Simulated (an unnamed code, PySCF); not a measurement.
System: Be, charge 0, multiplicity 1.

Property: ionisation energy (to the doublet state of charge +1; each state is the SCF solution reached for its spin; for the singlet the Hartree-Fock reference is unstable and T1 is 0.021), in eV. Valence correlation only, unless marked. UHF or UKS for open shells. No spin-orbit coupling. Non-relativistic. CBS marks a two-point X^-3 extrapolation of the correlation energy; Hartree-Fock from the larger set. [CCSD(T)-MP2]/basis is that difference in the basis named.

Measured: 9.32 eV (NIST ASD by pymatgen's periodic table); it holds spin-orbit and relativistic effects, which these rows lack, and core correlation, which the frozen-core levels lack.

```
level                                                          program  ionisation energy (eV)  error against measurement
-------------------------------------------------------------  -------  ----------------------  -------------------------
HF/def2-QZVPPD                                                 unnamed                    8.04                      -1.28
PBE0/def2-TZVPD                                                unnamed                    8.97                      -0.35
M06-2X/def2-TZVPD                                                PySCF                    9.06                      -0.26
CAM-B3LYP/def2-TZVPD                                           unnamed                    9.11                      -0.21
wB97M-V/def2-TZVPD                                             unnamed                    9.03                      -0.29
MP2/def2-QZVPPD                                                unnamed                    8.81                      -0.51
SCS-MP2/def2-SVPD                                              unnamed                    8.69                      -0.63
SCS-MP2/def2-TZVPPD                                            unnamed                    8.90                      -0.42
SCS-MP2/def2-QZVPPD                                            unnamed                    8.96                      -0.36
CCSD/def2-SVPD                                                 unnamed                    9.18                      -0.14
CCSD/def2-TZVPPD                                               unnamed                    9.27                      -0.05
CCSD(T)/def2-QZVPPD                                            unnamed                    9.28                      -0.04
RI-MP2/CBS(def2-TZVPPD,def2-QZVPPD)+[CCSD(T)-MP2]/def2-SVPD    unnamed                    9.45                       0.13
RI-MP2/CBS(def2-TZVPPD,def2-QZVPPD)+[CCSD(T)-MP2]/def2-TZVPPD  unnamed                    9.36                       0.04
CCSD(T)/CBS(def2-TZVPPD,def2-QZVPPD)                           unnamed                    9.29                      -0.03
```

The unnamed code is a quantum-chemistry and plane-wave program.
